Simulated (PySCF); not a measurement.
**SiF2 (SMILES F[Si]F): levels of theory compared**

Aim: a comparison of 3 runs (MP2/STO-6G, CISD/STO-6G, FCI/STO-6G) of SiF2. The job is set up through a Python script.

Program for the calculation: PySCF 2.14.0.

8 further runs of the same task are left out: 8 set aside as unsound or not needed.

### Step 1. The structure to begin with

SiF2 has 3 atoms, charge 0, and is taken as a singlet. As SMILES, `F[Si]F`. The Si2–F3 distance was set to 2.883 Å, away from the relaxed value. At this shape a bond of the SMILES string is far longer than usual.

Bond lengths: F1–Si2 1.602 Å. A long bond or contact: Si2–F3 2.883 Å.

### Step 2. A single-point energy at MP2/STO-6G (run 1)

run.py

```python
from pyscf import gto, mp

mol = gto.M(
    atom='F -0.652480 2.169978 -0.115232; Si -1.413680 0.876778 -0.674732; F 0.428600 -1.200400 0.100700',
    verbose=3,
    max_memory=1860,
    basis='sto-6g',
    charge=0,
)

mf = mol.RHF()
mf.conv_tol = 1e-10
mf.kernel()
if not mf.converged:
    mf = mf.newton().run(mf.mo_coeff, mf.mo_occ)

pt = mp.MP2(mf, frozen=7).run()
energy = pt.e_tot
print('Final energy', energy)
```

The run is started by

```
OMP_NUM_THREADS=1 python run.py
```

Standard output:

```text
converged SCF energy = -485.537496791873
E(RMP2) = -485.679848580742  E_corr = -0.142351788869013
E(SCS-RMP2) = -485.698668113132  E_corr = -0.161171321258959
Final energy -485.6798485807419
```

Wall time 0.54 s (1 thread of Intel Xeon 6975P-C (Granite Rapids), shared host); peak memory 0.12 GiB.

### Step 3. The energy at CISD/STO-6G (run 2)

geometry.xyz

```xyz
3
F2Si
F     -0.652480     2.169978    -0.115232
Si    -1.413680     0.876778    -0.674732
F      0.428600    -1.200400     0.100700
```

calc.py

```python
from pyscf import gto, ci

mol = gto.M(
    atom='geometry.xyz',
    max_memory=1860,
    verbose=4,
    spin=0,
    basis='sto-6g',
)

mf = mol.RHF()
mf.conv_tol = 1e-10
mf.kernel()
if not mf.converged:
    mf = mf.newton().run(mf.mo_coeff, mf.mo_occ)

cisd = ci.CISD(mf, frozen=7)
cisd.kernel()
energy = cisd.e_tot
print('E(%s) = %.9f' % ('CISD', energy))
```

The run is started by

```
OMP_NUM_THREADS=1 python calc.py
```

Standard output:

```text
PySCF version 2.14.0

[INPUT] num. atoms = 3
[INPUT] num. electrons = 32
[INPUT] charge = 0
[INPUT] spin (= nelec alpha-beta = 2S) = 0
[INPUT] symmetry False subgroup None
[INPUT] Mole.unit = angstrom
[INPUT] Symbol           X                Y                Z      unit          X                Y                Z       unit  Magmom
[INPUT]  1 F     -0.652480000000   2.169978000000  -0.115232000000 AA   -1.233008501756   4.100664116331  -0.217756920786 Bohr   0.0
[INPUT]  2 Si    -1.413680000000   0.876778000000  -0.674732000000 AA   -2.671468027775   1.656870292044  -1.275058687480 Bohr   0.0
[INPUT]  3 F      0.428600000000  -1.200400000000   0.100700000000 AA    0.809936616989  -2.268427239928   0.190295420744 Bohr   0.0

nuclear repulsion = 76.8507237999392
number of shells = 11
number of NR pGTOs = 114
number of NR cGTOs = 19
basis = sto-6g
ecp = {}

[... 20 lines left out ...]
WARN: HOMO 0.15101020281046 == LUMO 0.151602217525932
[... 34 lines left out ...]
converged SCF energy = -485.537496791873
[... 1 line left out ...]
******** <class 'pyscf.ci.cisd.RCISD'> ********
CISD nocc = 9, nmo = 12
frozen orbitals 7
max_cycle = 50
direct = 0
conv_tol = 1e-09
max_cycle = 50
max_space = 12
lindep = 0
nroots = 1
Init t2, MP2 energy = -0.142351789250319
RCISD converged
E(RCISD) = -485.7248824232937  E_corr = -0.1873856314207973
E(CISD) = -485.724882423
```

Wall time 0.58 s (1 thread of Intel Xeon 6975P-C (Granite Rapids), shared host); peak memory 0.11 GiB.

### Step 4. A single-point energy at FCI/STO-6G (run 3)

job.py

```python
from pyscf import gto, scf, mcscf
from pyscf import fci

molecule = gto.M(
    atom='F -0.652480 2.169978 -0.115232; Si -1.413680 0.876778 -0.674732; F 0.428600 -1.200400 0.100700',
    max_memory=1860,
    verbose=3,
    basis='sto-6g',
)

myscf = scf.RHF(molecule)
myscf.conv_tol = 1e-10
myscf.kernel()
if not myscf.converged:
    myscf = myscf.newton().run(myscf.mo_coeff, myscf.mo_occ)

cas = mcscf.CASCI(myscf, myscf.mo_coeff.shape[-1] - 7, (molecule.nelec[0] - 7, molecule.nelec[1] - 7))  # full CI above the frozen core
cas.fcisolver = fci.direct_spin0.FCI(molecule)  # even spin states alone
cas.kernel()
print('<S^2> = %.4f' % cas.fcisolver.spin_square(cas.ci, cas.ncas, cas.nelecas)[0])
e_final = cas.e_tot
print('Final energy', e_final)
```

The run is started by

```
OMP_NUM_THREADS=1 python job.py
```

Standard output:

```text
converged SCF energy = -485.537496791873
CASCI E = -485.753105148562  E(CI) = -72.3026851389262  S^2 = 0.0000000
<S^2> = 0.0000
Final energy -485.7531051485621
```

It took 1.1 s on 1 thread of Intel Xeon 6975P-C (Granite Rapids), shared host; peak memory 0.13 GiB.

### Step 5. The series

| run | level | energy (Eh) | dipole moment (D) of the reference | HOMO energy (eV) | LUMO energy (eV) | wall time |
| --- | --- | --- | --- | --- | --- | --- |
| 1 | MP2/STO-6G | -485.679849 | 4.86 | -3.01 | 4.57 | 0.54 s |
| 2 | CISD/STO-6G | -485.724882 | 4.86 | -3.01 | 4.57 | 0.58 s |
| 3 | FCI/STO-6G | -485.753105 | 4.86 | -3.01 | 4.57 | 1.1 s |

### Step 6. Results

| quantity | value |
| --- | --- |
| run 3: total energy | -485.75311 Eh |
| run 3: dipole moment (Hartree–Fock density) | 4.86 D |
| run 3: HOMO energy (Hartree–Fock orbitals) | -3.01 eV |
| run 3: LUMO energy (Hartree–Fock orbitals) | 4.57 eV |
| run 3: HOMO–LUMO gap (Hartree–Fock orbitals) | 7.58 eV |
| run 3: correlation energy (7 core orbitals frozen) | -215.6 mEh |

Against full CI in this basis: MP2 +73.3 mEh; CISD +28.2 mEh. In runs 1, 2, 3 the basis is minimal, so the values are rough. In runs 1, 2 a closed-shell determinant meets a far-stretched bond, which it describes badly. All runs together took 2.2 s, the longest 1.1 s.
